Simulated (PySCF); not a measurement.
C6H6, charge +1, doublet, at a GFN2-xTB geometry (a state made from the parent by changing its charge; the spin is typed, not shown lowest). Base run: TPSS/3-21G run with PySCF.

The PySCF input:
```python
from pyscf import gto, scf, dft

mol = gto.Mole()
mol.atom = '''
    C    -0.765961    1.134576    0.043215
    C    -1.362820   -0.125510   -0.052862
    C    -0.611660   -1.290375    0.001809
    C     0.765961   -1.134576   -0.043215
    C     1.362820    0.125510    0.052862
    C     0.611660    1.290375   -0.001809
    H    -1.380485    2.008172    0.239768
    H    -2.426620   -0.203562   -0.257021
    H    -1.072546   -2.263294   -0.061904
    H     1.380485   -2.008172   -0.239768
    H     2.426620    0.203562    0.257021
    H     1.072546    2.263294    0.061904
'''
mol.basis = '3-21g'
mol.charge = 1
mol.spin = 1
mol.verbose = 4
mol.build()

mf = dft.UKS(mol)
mf.xc = 'tpss'
mf.kernel()
```

Each row names what was changed in the base input (with any setting that the change needs).

```
change                                                           ΔE vs base (eV)  <S^2>  SCF cycles        outcome
---------------------------------------------------------------  ---------------  -----  ----------  -------------
base                                                                        0.00  0.760          11      converged
charge = 1; multiplicity = 6                                               10.47  8.761          10      converged
reference = restricted open-shell                                           0.04  0.750          10      converged
charge = 3; multiplicity = 2                                               38.24  0.757          11      converged
charge = 0; multiplicity = 1                                               -8.84  0.000           7      converged
charge = 2; multiplicity = 3                                               15.57  2.003           8      converged
charge = 1; multiplicity = 4; reference = restricted open-shell              [?]  3.750          20      converged
charge = 2; multiplicity = 1                                                   -      -          50  not converged
charge = 1; multiplicity = 4                                                 [?]    [?]          11      converged
```

### Question
Complete the blanks.

### Answer

- charge = 1; multiplicity = 4; reference = restricted open-shell, ΔE vs base (eV): 4.52
- charge = 1; multiplicity = 4, ΔE vs base (eV): 4.44
- charge = 1; multiplicity = 4, <S^2>: 3.757

Open shells are given as the SCF converged; they aren't shown to be the lowest states, and a large step between rows can be another state.

All states are at the same geometry, so the differences are vertical. Another spin state of an ion may lie lower. Anions depend strongly on diffuse functions, and one that lies above the neutral species isn't bound at this level. A row whose <S^2> is well above S(S+1) is a mixture of spin states.
